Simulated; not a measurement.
## How the surface energy of the (0001) face of hcp Be moves with the method

No measured value is used here.

| level (code) | value (J/m²) |
|---|---|
| LDA | 2.09 |
| PBE | 1.79 |
| PBEsol | ___ |
| r²SCAN | 1.84 |
| HSE06 | 2.06 |

Q: Fill in the missing entries.

A: 
- PBEsol, value (J/m²): 1.96

Computed faces are unreconstructed. The HSE06 slab has six layers, the others eight. Exact exchange on metals is also sensitive to the k mesh and can open a false gap, so HSE06's shift from the other rows may not be due to the functional alone. Values are at the level's own equilibrium cell; HSE06 at the r²SCAN cell. The program's density-functional and Hartree–Fock values are scalar-relativistic unless marked +SOC, with PAW data made under PBE.
